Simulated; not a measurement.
# CF (charge -1): rigid scan of one bond length in Python

Wanted for CF (charge -1): a rigid scan of one bond length.

Program: an electronic-structure code through its Python package. Level of theory: CCSD(T)/def2-TZVP. These are calculated values, not measurements.

## 1. Starting point

Bond lengths: C1–F2 1.425 Å.

The script holds or builds the structure itself.

## 2. The code

File scan_cf.py:

```python
import dft as az
from ase.data import atomic_masses, atomic_numbers
import numpy as np

GEOMETRY = '''
C     0.00000    0.00000    0.00000
F     0.00000    0.00000    1.42500
'''


def main() -> None:
    geometry = az.Crystal.molecule()
    for line in GEOMETRY.strip().splitlines():
        symbol, *xyz = line.split()
        geometry = geometry.atom(symbol, [float(v) for v in xyz])

    symbols = [site.symbol for site in geometry.cartesian_sites]
    start = np.array([site.position_ang for site in geometry.cartesian_sites])
    axis = (start[1] - start[0]) / np.linalg.norm(start[1] - start[0])
    moving = [1]
    lengths, energies = [1.254, 1.311, 1.368, 1.425, 1.482, 1.539, 1.596, 1.682], []
    for length in lengths:
        xyz = start.copy()
        xyz[moving] += (length - np.linalg.norm(start[1] - start[0])) * axis
        point = az.Crystal.molecule()
        for symbol, place in zip(symbols, xyz):
            point = point.atom(symbol, place.tolist())
        calculation = (
            point.calculation()
            .basis(gaussian='def2-TZVP')
            .correlation('CCSD(T)')
            .charge(-1)
            .spin('collinear', total=2)
        )
        data = calculation.run(threads=1, pin='off').report
        energies.append(data['free_energy_ev'])
        print(f'r = {length:6.3f} A  E = {energies[-1]:.5f} eV  <S^2> = {abs(data["mean_field"]["state"]["spin_squared"]):.3f}')

    fit = np.polynomial.Polynomial.fit(lengths, np.array(energies) - min(energies), 4).convert()
    roots = [r.real for r in fit.deriv().roots() if abs(r.imag) < 1e-9 and fit.deriv(2)(r.real) > 0]
    r_e = min(roots, key=lambda r: abs(r - lengths[int(np.argmin(energies))]))
    print(f'minimum of the fit at {r_e:.4f} A, force constant {fit.deriv(2)(r_e):.2f} eV/A^2')
    m1, m2 = (atomic_masses[atomic_numbers[s]] for s in symbols)
    mu = m1 * m2 / (m1 + m2)
    print(f'harmonic wavenumber {521.4709 * np.sqrt(fit.deriv(2)(r_e) / mu):.0f} 1/cm, rotational constant {16.857629 / (mu * r_e ** 2):.4f} 1/cm')


if __name__ == '__main__':
    main()
```

## 3. The calls as engine input

The engine receives this input (first run):

```yaml
crystal:
  periodic: [false, false, false]
  atoms:
    - { symbol: C, position_ang: [0.0, 0.0, 0.0] }
    - { symbol: F, position_ang: [0.0, 0.0, 1.254] }
basis:
  gaussian:
    orbitals: def2-TZVP
magnetization:
  spin_polarized: true
  initial_magnetization: 2.0
total_charge: -1.0
correlation:
  method: ccsd_t
```

## 4. The run

Started as:

```bash
$ python scan_cf.py
```

Output:

```text
r =  1.254 A  E = -3744.06612 eV  <S^2> = 2.025
r =  1.311 A  E = -3744.38065 eV  <S^2> = 2.027
r =  1.368 A  E = -3744.55058 eV  <S^2> = 2.029
r =  1.425 A  E = -3744.61962 eV  <S^2> = 2.031
r =  1.482 A  E = -3744.61885 eV  <S^2> = 2.032
r =  1.539 A  E = -3744.57026 eV  <S^2> = 2.033
r =  1.596 A  E = -3744.48928 eV  <S^2> = 2.033
r =  1.682 A  E = -3744.32889 eV  <S^2> = 2.034
minimum of the fit at 1.4507 A, force constant 18.01 eV/A^2
harmonic wavenumber 816 1/cm, rotational constant 1.0886 1/cm
```

It took 13 s on 1 thread of Arm Neoverse V2, shared host; peak memory 0.26 GiB.

## 5. Inputs of later runs

The engine's inputs for some of the other runs:

Run 4, against run 1:

```diff
@@ -5 +5 @@
-    - { symbol: F, position_ang: [0.0, 0.0, 1.254] }
+    - { symbol: F, position_ang: [0.0, 0.0, 1.425] }
```

Run 6, against run 1:

```diff
@@ -5 +5 @@
-    - { symbol: F, position_ang: [0.0, 0.0, 1.254] }
+    - { symbol: F, position_ang: [0.0, 0.0, 1.539] }
```

Run 7, against run 1:

```diff
@@ -5 +5 @@
-    - { symbol: F, position_ang: [0.0, 0.0, 1.254] }
+    - { symbol: F, position_ang: [0.0, 0.0, 1.596] }
```

## 6. The runs side by side

The 8 runs, in the order started:

```csv
run,distance (Å),energy from run 4 (eV),<S²>,iterations in all,CPU time (s)
1,1.25,0.5535,2.03,22,1.4
2,1.31,0.2390,2.03,20,1.4
3,1.37,0.0690,2.03,22,1.4
4,1.43,0.0000,2.03,22,1.4
5,1.48,0.0008,2.03,22,1.5
6,1.54,0.0494,2.03,22,1.5
7,1.60,0.1303,2.03,22,1.5
8,1.68,0.2907,2.03,69,1.9
```

## 7. Summary of results

| quantity | value |
| --- | --- |
| bond length at the fit's minimum | 1.4507 Å |
| runs compared | 8 |
| range of energy | 0.554 eV |
| lowest point, distance (Å) | 1.43 |

The lowest point is at 1.425 Å. At the shortest distance (1.25 Å) the energy is 0.55 eV higher, at the longest (1.68 Å) 0.29 eV. Reading the output:
- The basis set is modest, and single-reference methods fail as a bond breaks.
- The run takes the species as open-shell (spin multiplicity 3), which needn't be its ground state.
- S² is that of the Hartree-Fock reference.
- The spin state was assumed, and another may lie lower.
- Anions want diffuse functions, which this basis lacks.
